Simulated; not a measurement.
Zinc-blende AgI (metastable phase) was calculated with r²SCAN (plane waves, PAW).

Settings: plane-wave cutoff 600 eV, 10×10×10 k mesh, no spin polarisation, scalar-relativistic PAW data made under PBE.

Computed at the level's own relaxed cell.

Elastic tensor (GPa, Voigt notation, ions relaxed):

```
   32.6    27.4    27.4     0.0     0.0     0.0
   27.4    32.6    27.4     0.0     0.0     0.0
   27.4    27.4    32.6     0.0     0.0     0.0
    0.0     0.0     0.0     7.7     0.0     0.0
    0.0     0.0     0.0     0.0     7.7     0.0
    0.0     0.0     0.0     0.0     0.0     7.7
```

Worked from these constants: the tetragonal shear constant is C′ = (C11 − C12)/2 = 2.6 GPa against C44 = 7.7 GPa, so the tetragonal shear is the softer. The Zener ratio C44/C′ is 2.96 (1 for an isotropic solid), and the Cauchy pressure C12 − C44 is 19.7 GPa. With C11 + 2C12 = 87.4 GPa all three Born conditions hold; they don't test modes at the zone boundary.

The computed numbers hold no vibrational or temperature effects.

The program is a first-principles code.
